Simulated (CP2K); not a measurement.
# C2H3N (isocyanomethane) at HF/STO-3G

What is the energy change on altering one bond length of C2H3N (isocyanomethane) at HF/STO-3G? 

Program for the calculation: CP2K 2026.2.

3 further runs of the same task are left out: 3 that didn't finish.

## (1) The molecule

C2H3N has 6 atoms, charge 0, and is taken as a singlet. As SMILES, `[C-]#[N+]C`. The coordinates come from a PBE0-D4/def2-TZVP relaxation.

Bond lengths: C1–N2 1.164 Å, N2–C3 1.409 Å, C3–H4 1.091 Å, C3–H5 1.091 Å, C3–H6 1.091 Å. Angles: C1–N2–C3 180.0°, N2–C3–H4 109.9°, N2–C3–H5 109.9°, N2–C3–H6 109.9°, H4–C3–H5 109.1°, H4–C3–H6 109.1°, H5–C3–H6 109.1°.

## (2) A single-point energy at HF/STO-3G

Contents of run.inp:

```
&GLOBAL
    PROJECT run
    RUN_TYPE ENERGY
    PRINT_LEVEL MEDIUM
&END GLOBAL
&FORCE_EVAL
    METHOD QUICKSTEP
    &DFT
        BASIS_SET_FILE_NAME ./sto_3g.basis
        POTENTIAL_FILE_NAME POTENTIAL
        CHARGE 0
        MULTIPLICITY 1
        &QS
            METHOD GAPW
            EPS_DEFAULT 1.0E-10
        &END QS
        &MGRID
            CUTOFF 280
            REL_CUTOFF 50
            NGRIDS 4
        &END MGRID
        &POISSON
            PERIODIC NONE
            POISSON_SOLVER MULTIPOLE
        &END POISSON
        &SCF
            SCF_GUESS ATOMIC
            EPS_SCF 1.0E-06
            MAX_SCF 40
            &OT ON
                MINIMIZER DIIS
                PRECONDITIONER FULL_SINGLE_INVERSE
            &END OT
            &OUTER_SCF
                EPS_SCF 1.0E-06
                MAX_SCF 10
            &END OUTER_SCF
        &END SCF
        &XC
            &XC_FUNCTIONAL NONE
            &END XC_FUNCTIONAL
            &HF
                FRACTION 1
                &SCREENING
                    EPS_SCHWARZ 1.0E-10
                    SCREEN_ON_INITIAL_P F
                &END SCREENING
                &INTERACTION_POTENTIAL
                    POTENTIAL_TYPE COULOMB
                &END INTERACTION_POTENTIAL
                &MEMORY
                    MAX_MEMORY 1050
                &END MEMORY
            &END HF
        &END XC
        &PRINT
            &MOMENTS
                PERIODIC F
                REFERENCE COM
                MAX_MOMENT 1
            &END MOMENTS
            &MO_CUBES
                NLUMO 3
                NHOMO -1
                WRITE_CUBE F
            &END MO_CUBES
            &LOWDIN ON
            &END LOWDIN
            &HIRSHFELD OFF
            &END HIRSHFELD
        &END PRINT
    &END DFT
    &SUBSYS
        &CELL
            ABC [angstrom] 8.9 9.9 8.8
            PERIODIC NONE
        &END CELL
        &COORD
            C      0.799440    -1.723200     0.884040
            N      0.355210    -0.765800     0.392860
            C     -0.182520     0.393390    -0.201820
            H     -1.130780     0.156250    -0.686030
            H      0.510850     0.783150    -0.948300
            H     -0.352210     1.156210     0.559240
        &END COORD
        &TOPOLOGY
            &CENTER_COORDINATES
            &END CENTER_COORDINATES
        &END TOPOLOGY
        &KIND C
            BASIS_SET STO-3G
            POTENTIAL ALL
            LEBEDEV_GRID 194
            RADIAL_GRID 100
        &END KIND
        &KIND N
            BASIS_SET STO-3G
            POTENTIAL ALL
            LEBEDEV_GRID 194
            RADIAL_GRID 100
        &END KIND
        &KIND H
            BASIS_SET STO-3G
            POTENTIAL ALL
            LEBEDEV_GRID 194
            RADIAL_GRID 100
        &END KIND
    &END SUBSYS
&END FORCE_EVAL
```

On the command line:

```sh
$ OMP_NUM_THREADS=1 cp2k.psmp -i run.inp -o run.out
```

What it wrote:

```text
CP2K| version string:                                       CP2K version 2026.2
[...]
 GLOBAL| Method name                                                        CP2K
[...]
 GLOBAL| Run type                                                         ENERGY
[...]
 DFT| Spin restricted Kohn-Sham (RKS) calculation                            RKS
 DFT| Multiplicity                                                             1
[...]
 DFT| Charge                                                                   0
[...]
 QS| Method:                                                                GAPW
[...]
 QS| Density cutoff [a.u.]:                                                140.0
[...]
 QS| Relative density cutoff [a.u.]:                                        25.0
[...]
                             - Atoms:                                          6
[...]
                             - Spherical basis functions:                     18
[...]
 Number of electrons:                                                         22
[...]
     1 OT DIIS     0.80E-01    0.4     1.17570715      -121.0313772416 -1.21E+02
[...]
    10 OT DIIS     0.80E-01    0.2     0.00000074      -130.2335666156 -2.79E-11
  *** SCF run converged in    10 steps ***
[...]
  Overlap energy of the core charge distribution:               0.00002561219396
  Self energy of the core charge distribution:               -110.25649185789518
  Core Hamiltonian energy:                                    -19.19216510401986
  Hartree energy:                                              43.33991840267186
  Exchange-correlation energy:                                  0.00000000000000
  Hartree-Fock Exchange energy:                               -18.07337384105326
[...]
                     Mulliken Population Analysis
 #  Atom  Element  Kind  Atomic population                           Net charge
       1     C        1          5.897094                              0.102906
       2     N        2          7.332688                             -0.332688
       3     C        1          6.065422                             -0.065422
       4     H        3          0.901672                              0.098328
       5     H        3          0.901617                              0.098383
       6     H        3          0.901508                              0.098492
 # Total charge                             22.000000                  0.000000
[...]
  Dipole moment [Debye]
    X= -0.1094544E+01 Y=  0.2358694E+01 Z= -0.1210649E+01  Total=      2.8682988
[...]
 HOMO - LUMO gap [eV] :   20.474532
 ENERGY| Total FORCE_EVAL ( QS ) energy [hartree]           -130.233566615579150
[...]
```

Run time: 26 s. Hardware: 1 thread of Arm Neoverse V1, shared host; peak memory 0.41 GiB.

## (3) The distorted shape at the same level

Contents of gas.inp:

```
&global
 project gas
 run_type ENERGY
 print_level MEDIUM
&end global

&force_eval
 method QS
 &dft
  basis_set_file_name ./sto_3g.basis
  potential_file_name POTENTIAL
  # Quickstep
  &qs
   method GAPW
   eps_default 1.0E-10
  &end qs
  # real-space grids
  &mgrid
   cutoff 280
   rel_cutoff 50
   ngrids 4
  &end mgrid
  &poisson
   periodic NONE
   poisson_solver MULTIPOLE
  &end poisson
  &scf
   scf_guess ATOMIC
   eps_scf 1.0E-07
   max_scf 100
   added_mos 10
   &diagonalization
    algorithm STANDARD
   &end diagonalization
   &mixing
    method DIRECT_P_MIXING
    alpha 0.4
   &end mixing
  &end scf
  &xc
   &xc_functional NONE
   &end xc_functional
   &hf
    fraction 1
    &screening
     eps_schwarz 1.0E-10
    &end screening
    &memory
     max_memory 1050
    &end memory
   &end hf
  &end xc
  # extra output
  &print
   &moments
    periodic F
    reference COM
    max_moment 1
   &end moments
   &mo ON
    energies T
    occupation_numbers T
    ndigits 6
    &each
     qs_scf 0
    &end each
    add_last NUMERIC
   &end mo
   &lowdin ON
   &end lowdin
   &hirshfeld OFF
   &end hirshfeld
   &mo_molden ON
    ndigits 8
   &end mo_molden
  &end print
 &end dft
 &subsys
  &cell
   abc 9.2 9.9 8.8
   periodic NONE
  &end cell
  &coord
   C      1.083946    -1.652051     1.029317
   N      0.639716    -0.694651     0.538137
   C      0.101986     0.464539    -0.056543
   H     -1.130780     0.156250    -0.686030
   H      0.795356     0.854299    -0.803023
   H     -0.067704     1.227359     0.704517
  &end coord
  &topology
   &center_coordinates
   &end center_coordinates
  &end topology
  &kind C
   basis_set STO-3G
   potential ALL
   lebedev_grid 194
   radial_grid 100
  &end kind
  &kind N
   basis_set STO-3G
   potential ALL
   lebedev_grid 194
   radial_grid 100
  &end kind
  &kind H
   basis_set STO-3G
   potential ALL
   lebedev_grid 194
   radial_grid 100
  &end kind
 &end subsys
&end force_eval
```

On the command line:

```sh
$ OMP_NUM_THREADS=1 cp2k.psmp -i gas.inp -o gas.out
```

What it wrote, shortened:

```text
CP2K| version string:                                       CP2K version 2026.2
[...]
 GLOBAL| Method name                                                        CP2K
[...]
 GLOBAL| Run type                                                         ENERGY
[...]
 DFT| Spin restricted Kohn-Sham (RKS) calculation                            RKS
 DFT| Multiplicity                                                             1
[...]
 DFT| Charge                                                                   0
[...]
 QS| Method:                                                                GAPW
[...]
 QS| Density cutoff [a.u.]:                                                140.0
[...]
 QS| Relative density cutoff [a.u.]:                                        25.0
[...]
                             - Atoms:                                          6
[...]
                             - Spherical basis functions:                     18
[...]
 Number of electrons:                                                         22
[...]
     1 P_Mix/Diag. 0.40E+00    0.4     1.19424090      -129.9220273133 -1.30E+02
[...]
    17 DIIS/Diag.  0.51E-07    0.2     0.00000003      -130.1775522215  0.00E+00
  *** SCF run converged in    17 steps ***
[...]
  Overlap energy of the core charge distribution:               0.00002475306959
  Self energy of the core charge distribution:               -110.25649185789518
  Core Hamiltonian energy:                                    -19.30921225260893
  Hartree energy:                                              43.44671483243358
  Exchange-correlation energy:                                  0.00000000000000
  Hartree-Fock Exchange energy:                               -17.99461829457208
[...]
                     Mulliken Population Analysis
 #  Atom  Element  Kind  Atomic population                           Net charge
       1     C        1          5.894299                              0.105701
       2     N        2          7.336611                             -0.336611
       3     C        1          6.013079                             -0.013079
       4     H        3          0.942281                              0.057719
[...]
  Dipole moment [Debye]
    X= -0.1068377E+01 Y=  0.2314313E+01 Z= -0.1184678E+01  Total=      2.8108607
 ENERGY| Total FORCE_EVAL ( QS ) energy [hartree]           -130.177552221518397
[...]
```

Wall time 4.5 s (1 thread of Arm Neoverse V1, shared host); peak memory 0.43 GiB.

## (4) Results

Level: HF/STO-3G.

| quantity | value |
| --- | --- |
| first shape: total energy | -130.23357 Eh |
| first shape: dipole moment | 2.87 D |
| first shape: HOMO energy | -10.43 eV |
| first shape: LUMO energy | 10.04 eV |
| first shape: HOMO–LUMO gap | 20.47 eV |
| distorted shape: total energy | -130.17755 Eh |
| distorted shape: dipole moment | 2.81 D |
| distorted shape: HOMO energy | -10.44 eV |
| distorted shape: LUMO energy | 8.99 eV |
| distorted shape: HOMO–LUMO gap | 19.43 eV |
| energy change with the C3–H4 bond stretched from 1.091 to 1.418 Å | 1.524 eV |

**Reading.** With the C3–H4 bond stretched from 1.091 to 1.418 Å the energy rises by 1.52 eV (147 kJ/mol). The first shape isn't relaxed at this level, so the change isn't measured from a minimum. The minimal basis adds a large error of its own.
